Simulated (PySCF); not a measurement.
Species: C₃H₈S.
SMILES with atom numbers: `[CH3:1][CH:2]([CH3:3])[SH:4]` (hydrogens: H5, H6, H7 on C1; H8 on C2; H9, H10, H11 on C3; H12 on S4)

The same species was optimised twice, with GFN2-xTB and with PBE0-D3(BJ)/def2-SVP (PySCF), and the same property calculations (PySCF, gas phase) were run on both structures.

```
   coordinate  GFN2-xTB  PBE0-D3(BJ)/def2-SVP  change
   S4–H12 (Å)     1.332                 1.352  +0.020
   C3–H11 (Å)     1.088                 1.103  +0.015
    C1–H5 (Å)     1.088                 1.102  +0.014
    C1–H6 (Å)     1.089                 1.103  +0.014
    C3–H9 (Å)     1.089                 1.102  +0.013
   C3–H10 (Å)     1.087                 1.099  +0.012
    C1–H7 (Å)     1.087                 1.099  +0.012
    C2–H8 (Å)     1.093                 1.104  +0.011
    C2–S4 (Å)     1.839                 1.832  -0.007
    C2–C3 (Å)     1.519                 1.520  +0.001
    C1–C2 (Å)     1.519                 1.520  +0.001
 C3–C2–S4 (°)     110.3                 111.9    +1.6
 C1–C2–S4 (°)     110.3                 111.9    +1.6
 C1–C2–H8 (°)     110.1                 108.9    -1.2
 C3–C2–H8 (°)     110.1                 108.9    -1.2
 S4–C2–H8 (°)     103.1                 101.9    -1.2
 H5–C1–H6 (°)     108.5                 107.5    -1.0
H9–C3–H11 (°)     108.5                 107.6    -0.9
 C2–C1–H5 (°)     109.9                 110.6    +0.7
```

Rotational constants: A = 7923, B = 4469, C = 3201 MHz (GFN2-xTB) against A = 7894, B = 4409, C = 3156 MHz (PBE0-D3(BJ)/def2-SVP). Point groups within 0.08 Å: Cs and Cs.

On the GFN2-xTB structure: HOMO (eV) -6.72 [PBE0/pcSseg-1]; LUMO (eV) 0.70 [PBE0/pcSseg-1]; dipole (D) 1.84 [PBE0/pcSseg-1]; GIAO shielding of C1/C3 (mean) (ppm) 155.0 [PBE0/pcSseg-1]; GIAO shielding of C2 (ppm) 147.7 [PBE0/pcSseg-1]; GIAO shielding of S4 (ppm) 501.1 [PBE0/pcSseg-1].

Question: What do these properties become on the PBE0-D3(BJ)/def2-SVP structure?

Answer: 
| property | level | on GFN2-xTB | on PBE0-D3(BJ)/def2-SVP | change |
| --- | --- | --- | --- | --- |
| HOMO (eV) | PBE0/pcSseg-1 | -6.72 | -6.76 | -0.04 |
| LUMO (eV) | PBE0/pcSseg-1 | 0.70 | 0.65 | -0.05 |
| dipole (D) | PBE0/pcSseg-1 | 1.84 | 1.79 | -0.05 |
| energy, GFN2-xTB geometry as zero (kcal/mol) | PBE0/pcSseg-1 | 0.0 | -0.5 | -0.5 |
| GIAO shielding of C1/C3 (mean) (ppm) | PBE0/pcSseg-1 | 155.0 | 153.3 | -1.7 |
| GIAO shielding of C2 (ppm) | PBE0/pcSseg-1 | 147.7 | 147.5 | -0.2 |
| GIAO shielding of S4 (ppm) | PBE0/pcSseg-1 | 501.1 | 501.5 | +0.4 |

The heavy atoms differ by 0.018 Å rms after alignment. Among all bonds S4–H12 changes most (+0.020 Å). Changes are differences of the printed values. Neither structure is proved a minimum here.

Shape of the structure used: `[CH3:1][CH:2]([CH3:3])[SH:4]`: H–S4–C2–C1 -64°.

Wall-clock times with 12 atoms in the input: PBE0/pcSseg-1 NMR shielding (2 runs), 7.3 to 16 s each; PBE0-D3(BJ)/def2-SVP geometry optimisation, 24 s. They ran on one thread of Arm Neoverse V1 (where recorded). Each time covers all that its run computed. Some hosts were shared with other jobs.
